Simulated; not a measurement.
# AlAs, singlet along the distance Al1-As2

Starting geometry (PBE0/def2-TZVP stationary point for this spin):

| atom | x (Å) | y (Å) | z (Å) |
| --- | --- | --- | --- |
| Al | 0.0000 | 0.0000 | 0.0000 |
| As | 0.0000 | 0.0000 | 2.1620 |

From there As2 moves along the line of the two atoms named below, all else staying in place; atoms are numbered as listed. Energies are in kJ/mol, counted from the starting geometry at the same level.

Basis 6-31G (Cartesian d functions). Only valence electrons are correlated (noble-gas cores and the filled d shells of p-block atoms frozen). Active spaces: valence = (8e, 8o) chosen from the atoms' valence shells. No spin–orbit coupling is included, and no scalar relativity.

Runs in a small pair space aren't shown, since their orbitals change along the scan. A value is left out where its run failed or describes another state than the reference as far as symmetry and spin tell, or, spin-broken singlets apart, can't be checked. The reference follows the lowest state, whose symmetry changes from Σ⁺ or Δ to Π between 2.162 and 2.433, from Π to Σ⁺ or Δ between 2.701 and 3.037.

Full CI is exact within this basis and frozen core; it isn't the basis-set limit.

| distance Al1-As2 (Å) | full CI | error CASSCF (valence space) | error NEVPT2 (valence space) | error MRCISD (valence space) | error MRCISD+Q (valence space) |
| --- | --- | --- | --- | --- | --- |
| 1.738 | 353.8 | -0.6 | -0.6 | -0.1 | 0.1 |
| 1.948 | 87.6 | -0.4 | -0.4 | -0.1 | 0.0 |
| 2.162 | 0.0 | 0.0 | 0.0 | 0.0 | 0.0 |
| 2.433 | -14.5 | 11.7 | 3.3 | 0.3 | -0.4 |
| 2.701 | 12.0 | 12.8 | 3.9 | 0.4 | -0.4 |
| 3.037 | 45.0 | 16.2 | 4.6 | 0.2 | -0.8 |
| 3.418 | 84.0 | 17.0 | 6.1 | 0.7 | -0.4 |
| 4.045 | 145.0 | 13.6 | 8.3 | 2.1 | 1.4 |
| 4.714 | 185.4 | 5.5 | 6.9 | 1.2 | 1.0 |
| 5.743 | 204.8 | – | – | – | – |
| 7.381 | – | – | – | – | – |

Errors are those of relative energies. In total energy the starting point itself misses full CI by: CASSCF (valence space) 72.8, NEVPT2 (valence space) 19.0, MRCISD (valence space) 2.1, MRCISD+Q (valence space) 0.6 kJ/mol.

Spread of the error over the points with a reference, to 5.743 Å (largest less smallest): MRCISD+Q (valence space) 2.2 (9 of 10 points), MRCISD (valence space) 2.2 (9 of 10 points), NEVPT2 (valence space) 9.0 (9 of 10 points), CASSCF (valence space) 17.6 (9 of 10 points) kJ/mol.

Cost: 253 timed runs behind this (inputs of 2 atoms; 3 unconverged or failed) lasted 1.5 s to 22 min of wall time each (median 17 s), on one thread of Arm Neoverse N1. For example: PBE0/6-31G (21 runs), 1.5 to 77 s each; PBE/6-31G (11 runs), 3.7 to 69 s each. Launch command: `dft run in.yaml --threads 1 --pin off --events-out ev --progress --plain --max-ram 2393MiB`. The times give a sense of scale, and aren't a controlled comparison. The hosts were shared with other jobs. The program was a development build.
